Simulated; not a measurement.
# Interaction energy ladder

The pair of CO (SMILES [C-]#[O+], atoms 1–2) and CH$_{2}$O$_{2}$ (SMILES OC=O, atoms 3–7), both closed shells, in one local arrangement (a lower one may exist), relaxed at PBE0-D4/def2-TZVP:

| atom | x (Å) | y (Å) | z (Å) |
| --- | --- | --- | --- |
| C1 | -0.5297 | 0.1387 | -2.1233 |
| O2 | -0.0882 | -0.0761 | -3.1307 |
| O3 | -0.7724 | 0.3501 | 0.9834 |
| C4 | 0.4245 | -0.1257 | 1.3134 |
| O5 | 1.2610 | -0.4947 | 0.5402 |
| H6 | -0.8359 | 0.3405 | 0.0101 |
| H7 | 0.5407 | -0.1329 | 2.4069 |

Program: an electronic-structure code. Basis: def2-TZVPPD, with def2-QZVPPD for the basis limit. Cores are frozen in the correlated methods. B3LYP uses VWN-RPA correlation. Extrapolation: Hartree–Fock as exp(−7.88 √X), correlation as X^−2.97. Interaction energies count from these two fragments, frozen as in the pair, with the counterpoise correction; negative means bound.

Question: What is the interaction energy by CCSD(T) at an estimated basis limit (MP2 extrapolated from triple and quadruple zeta, plus CCSD(T) − MP2 in triple zeta)? (Judge from chemistry; the value comes from the calculation.)

Answer: The calculation gives: -2.93 kcal/mol. Hartree–Fock alone gives -0.67 kcal/mol at the basis limit. It counts from the two fragments frozen as in the pair.

The same quantity by other methods in triple zeta, and each one's difference from that estimate:
```tsv
method	E_int (kcal/mol)	difference
PBE-D4	-3.80	-0.87
revPBE-D4	-3.07	-0.14
BLYP-D4	-3.12	-0.19
r2SCAN-D4	-3.27	-0.33
B97M-V	-3.24	-0.31
PBE0-D4	-3.47	-0.54
B3LYP-D4	-3.17	-0.24
HSE06-D4	-3.47	-0.54
wB97X-V	-3.04	-0.11
wB97M-V	-2.88	0.05
B2PLYP	-2.48	0.45
HF	-0.67	2.26
MP2	-2.92	0.02
CCSD	-2.29	0.65
CCSD(T)	-2.67	0.26
```
Differences are method less estimate.

Question: Which atoms make the shortest contact between the fragments?

Answer: C1 and H6, 2.16 Å apart.

Basis-set superposition shift (counterpoise-corrected less uncorrected): CCSD(T) 0.46; MP2 0.48; HF 0.03; PBE0-D4 0.06; wB97M-V 0.05 kcal/mol.

The T1 diagnostic stays at or below 0.020.

For scale, one of the runs: CCSD(T)/def2-TZVPPD, 228 basis functions, launched by `dft run in.yaml --threads 4 --pin off --events-out ev --progress --plain --max-ram 9574MiB`. The run took 100 s on 4 CPU threads of an AMD EPYC 7R43 (shared host), with 4.2 GiB of host memory at its peak.
